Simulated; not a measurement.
in.yaml

```yaml
crystal:
  periodic: [false, false, false]
  atoms:
    - {symbol: Al, position_ang: [0.000000, 0.000000, -0.910497]}
    - {symbol: P, position_ang: [0.000000, 0.000000, 2.477321]}
    - {symbol: C, position_ang: [0.000000, 0.000000, 0.902670]}
    - {symbol: H, position_ang: [0.000000, 0.000000, -2.469495]}
basis:
  gaussian: {orbitals: def2-SVP}
magnetization: {spin_polarized: true, initial_magnetization: 3}
hamiltonian: {pseudopotentials: {relativity: scalar}}
correlation: {method: ccsd_t, electrons: outside_noble_gas, diis_vectors: 4}
output: {forces: true}
```

```sh
$ dft run in.yaml --threads 1 --pin off --events-out ev --progress --plain --max-ram 2393MiB
```

(1) Roughly how long does this take on 1 thread of Arm Neoverse V2, shared host, and how much host memory?

```
513 factors; integrals over basis functions are off by at most 1.2e-3 eV
mean field evaluation 1: about -16919.1922 eV, gradient 1.4e1 eV
mean field evaluation 2: about -16919.1970 eV, gradient 1.4e1 eV
mean field evaluation 4: about -16921.0007 eV, gradient 2.5e0 eV
mean field evaluation 8: about -16921.2201 eV, gradient 3.3e-1 eV
mean field evaluation 16: about -16919.1924 eV, gradient 1.4e1 eV
mean field evaluation 32: about -16919.8706 eV, gradient 1.4e-2 eV
mean field evaluation 64: about -16919.9736 eV, gradient 1.5e-4 eV
mean field evaluation 96: about -16921.2164 eV, gradient 6.8e-1 eV
mean field evaluation 128: about -16919.8565 eV, gradient 1.9e0 eV
mean field evaluation 160: about -16919.8375 eV, gradient 2.5e-1 eV
...
cycle   6  -7.40874123 eV  change   -2.1e-4 eV  update   6.1e-5
cycle   7  -7.40885207 eV  change   -1.1e-4 eV  update   3.1e-5
cycle   8  -7.40884030 eV  change    1.2e-5 eV  update   1.6e-5
cycle   9  -7.40883264 eV  change    7.7e-6 eV  update   9.0e-6
cycle  10  -7.40882490 eV  change    7.7e-6 eV  update   5.9e-6
cycle  11  -7.40882424 eV  change    6.6e-7 eV  update   3.3e-6
cycle  12  -7.40882647 eV  change   -2.2e-6 eV  update   1.7e-6
cycle  13  -7.40882768 eV  change   -1.2e-6 eV  update   9.7e-7
cycle  14  -7.40882747 eV  change    2.1e-7 eV  update   5.4e-7
cycle  15  -7.40882734 eV  change    1.3e-7 eV  update   3.1e-7
perturbative correction -0.32263311 eV, -0.0118565482 hartree
the calculation of the forces begins
Total energy: -16928.97221491 eV, -622.1282540285 hartree
Relativity: scalar
Atom 0 at     0.000000     0.000000    -0.910497 Å, force     0.000000    -0.000000    -0.295323 eV/Å
Atom 1 at     0.000000     0.000000     2.477321 Å, force     0.000000    -0.000000     7.373700 eV/Å
Atom 2 at     0.000000     0.000000     0.902670 Å, force     0.000000     0.000000    -7.091359 eV/Å
Atom 3 at     0.000000     0.000000    -2.469495 Å, force     0.000000    -0.000000     0.012982 eV/Å
Dipole moment:    -0.000000     0.000000    -0.393700 e Å
```

Forces (eV/Å):
```
Al   0.000  0.000 -0.295
P    0.000  0.000  7.374
C    0.000  0.000 -7.091
H    0.000  0.000  0.013
```

## Answers

(1) 21 s wall and 0.24 GiB.
